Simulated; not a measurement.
The first iterations of a band of CH2NO (5 atoms, charge -1, multiplicity 1).

All numbers below come from RKS B3LYP-D4/def2-SVP.

```
movable images  : 7
climbing image  : yes
spring          : 5.0 eV/Å²
optimiser       : quadratic models (default)
start path      : through a guess of the saddle point
force threshold : 0.05 eV/Å
iteration limit : 60
end points      : relaxed
```

First end point:

```xyz
5
Properties=species:S:1:pos:R:3
N -0.409 0.120 -0.415
C 0.929 -0.338 -0.056
O 0.935 -0.947 1.027
H -0.400 0.985 -0.958
H -1.055 0.180 0.401
```

Last end point:

```xyz
5
Properties=species:S:1:pos:R:3
N -0.376 0.505 -0.578
C 0.694 -0.124 -0.164
O 0.380 -0.800 1.026
H -0.123 0.991 -1.449
H -0.575 -0.572 1.165
```

| iteration | highest image above the first end (eV) | largest band force component (eV/Å) |
| --- | --- | --- |
| 1 | 2.446 | 5.187 |
| 2 | 1.695 | 2.400 |
| 3 | 1.733 | 3.139 |
| 4 | 1.412 | 0.966 |
| 5 | 1.386 | 0.923 |
| 6 | 1.340 | 0.572 |
| 7 | 1.325 | 0.351 |

Question: Does the band converge within its limit, and where does its top end?

Answer: The run converged. It ended after 22 iterations with the highest image 1.301 eV above the first end. A vibrational analysis at the climbing image gives one clearly imaginary mode, 1687i cm⁻¹: a first-order saddle point. The orbitals stay closed-shell, which can raise the energy where a bond breaks towards radicals; this wasn't checked here. Limits of this set-up: an anion without diffuse functions, the dipole of an ion depends on the origin.

Run time: 2.5 min on 1 thread of Arm Neoverse V1, on a shared host, peak memory 0.1 GiB.
